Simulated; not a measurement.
**Pyrite FeS₂, formation enthalpy**

Reference value: -0.593 eV/atom (measured, 298 K, copied from a table, unchecked, no zero-point or thermal correction, our sources range from -0.616 to -0.592; as tabulated in NASA TM-4513).

What do LDA, PBE, PBEsol give, and how far is each from the reference?


```csv
level (code),value (eV/atom),difference (eV/atom)
LDA,-0.835,-0.242
PBE,-0.525,+0.068
PBEsol,-0.720,-0.127
```

Once the reference is moved by up to 0.030 eV/atom (a margin picked here for doubts on the reference and the settings, and for temperature and zero-point motion) and values within 0.010 eV/atom count as equal, the nearest can be PBE (+0.068 eV/atom) or PBEsol (-0.127 eV/atom). Farthest off among them: LDA (-0.242 eV/atom). Within 0.2 eV/atom: PBE, PBEsol.

The reference isn't brought to a static lattice, while the calculations are for one, so the differences are not the levels' errors alone.  PBEsol: the pyrite run was started ferromagnetic, lost its moments and ended non-magnetic. Each level is taken at its own relaxed cell. The program's density-functional and Hartree–Fock values are scalar-relativistic unless marked +SOC, with PAW data made under PBE.

Differences are worked out from the printed values.

The program is a first-principles code.
